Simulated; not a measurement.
**A barrier at the coupled-cluster level**

Start structure (CH6N2O2, closed shell), relaxed at PBE0-D4/def2-TZVP:

```xyz
11
angstrom
H -0.7428 -0.1576 -0.6605
O -0.5487 -0.9157 -0.0278
C 0.4369 -0.5264 0.7731
N 0.7487 -1.4768 1.6886
O 0.9917 0.5561 0.7180
H -0.0113 1.6546 -0.9301
N -0.7698 1.3142 -1.5177
H 1.5644 -1.3299 2.2519
H 0.3600 -2.3973 1.6043
H -0.4681 1.3420 -2.4831
H -1.5610 1.9368 -1.4166
```

The step: CH₃NO₂ ([NH2][C]([O])[OH]) + NH₃ → CH₃NO₂ ([NH2][C]([O])[OH]) + NH₃; bonds formed: H1–N7, O5–H6; bonds broken: H1–O2, H6–N7. Basis: def2-TZVPP and def2-QZVPP; cores frozen in the correlated methods. Extrapolation: Hartree–Fock as exp(−7.88 √X), correlation as X^−2.97. Energies below are by CCSD(T) at an estimated basis limit (MP2 extrapolated from triple and quadruple zeta, plus CCSD(T) − MP2 in triple zeta).

Q: What are the electronic barrier and the energy of the step, from the start structure to the end structure? (To be estimated.)

A: Computed: Barrier 12.21 kcal/mol; step energy 0.00 kcal/mol (both ends alike: a degenerate step); reverse barrier, their difference, 12.21 kcal/mol. Barrier and step energy count from the start structure, the reverse barrier from the end structure.

The saddle point: One imaginary mode of 579i cm⁻¹.
```tsv
pair	start (Å)	saddle (Å)	end (Å)
H1–N7	1.70	1.12	1.02
O5–H6	2.22	1.45	1.01
H1–O2	1.01	1.45	2.22
H6–N7	1.02	1.12	1.70
```

Zero-point energy (harmonic, PBE0-D4): ZPE is 56.07 kcal/mol at the start and 54.26 kcal/mol at the saddle, so the barrier goes from 12.21 to 10.39 kcal/mol.

T1 diagnostic: at most 0.015.

Labels in which every atom is bracketed show which atoms are joined, not bond orders.

For scale, one of the runs: CCSD(T)/def2-TZVPP, 239 basis functions, launched by `dft run in.yaml --threads 4 --pin off --events-out ev --progress --plain --max-ram 9574MiB`. The run took 3 min on 4 CPU threads of an Arm Neoverse V1 (shared host), with 5 GiB of host memory at its peak.
